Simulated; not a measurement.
# AlH₃ (singlet): inputs that go wrong

2 inputs are run for AlH₃ (singlet) as typed; the log has to tell whether the result can be used and what must change.

The runs use an electronic-structure code, Gaussian basis; the settings change from run to run.

8 further runs of the same task are left out: 3 that didn't finish, 5 set aside as unsound or not needed.

## 1. What is computed

The geometry is a PBE0/def2-TZVP stationary point (not a proven minimum) of the parent state, kept for this charge and spin.

4 atoms, charge 0, spin multiplicity 1.

Atoms are counted from 1 here; the program's logs count them from 0.

Bond lengths: Al1–H2 1.560 Å, Al1–H3 1.560 Å. Angles: H2–Al1–H3 167.6°.

Geometry (Å):

```xyz
4
charge 0, multiplicity 1
Al    0.0000    0.0571    0.0000
H     0.0000    0.2262   -1.5512
H     0.0000    0.2262    1.5512
H     0.0000   -1.9820    0.0000
```

## 2. Try 1

in.yaml

```yaml
crystal:
  periodic: [false, false, false]
  atoms:
    - {symbol: Al, position_ang: [0.000000, 0.057143, 0.000000]}
    - {symbol: H, position_ang: [0.000000, 0.226182, -1.551199]}
    - {symbol: H, position_ang: [0.000000, 0.226189, 1.551197]}
    - {symbol: H, position_ang: [0.000000, -1.982029, 0.000004]}
basis:
  gaussian: {orbitals: STO-3G}
hamiltonian: {xc: pbe}
correlation: {active_space: {window: {electrons: 2, orbitals: 2}}}
```

Command:

```
> dft run in.yaml --threads 1 --pin off --events-out ev --progress --plain --max-ram 2393MiB
```

Log:

```text
Error: invalid value for `correlation.active_space`: it starts from restricted Hartree–Fock orbitals; set hamiltonian.xc: hf without magnetization.spin_polarized
```

It took 0.03 s on 1 thread of Intel Xeon 6975P-C, shared host.

**Diagnosis.** The run was refused. An active space is asked on a functional's orbitals. To mend it, start from Hartree-Fock.

## 3. Try 2

in.yaml

```yaml
crystal:
  periodic: [false, false, false]
  atoms:
    - {symbol: Al, position_ang: [0.000000, 0.057143, 0.000000]}
    - {symbol: H, position_ang: [0.000000, 0.226182, -1.551199]}
    - {symbol: H, position_ang: [0.000000, 0.226189, 1.551197]}
    - {symbol: H, position_ang: [0.000000, -1.982029, 0.000004]}
basis:
  gaussian: {orbitals: "6-31G*"}
magnetization: {spin_polarized: false}
correlation: {method: fic_mrcisd_q, electrons: valence}
```

Launched as before.

Log:

```text
Error: this correlation method needs an active space: name one as the reference
```

Wall time 0.03 s (1 thread of Intel Xeon 6975P-C, shared host).

Diagnosis: The run was refused. This method needs an active space and has none. To mend it, add an active_space block.

## 4. Summary

```tsv
try	level	ended	cause	time
1	CASSCF(2,2)/STO-3G	refused	an active space is asked on a functional's orbitals	0.03 s
2	'fic_mrcisd_q'/6-31G*	refused	this method needs an active space and has none	0.03 s
```

2 refused.
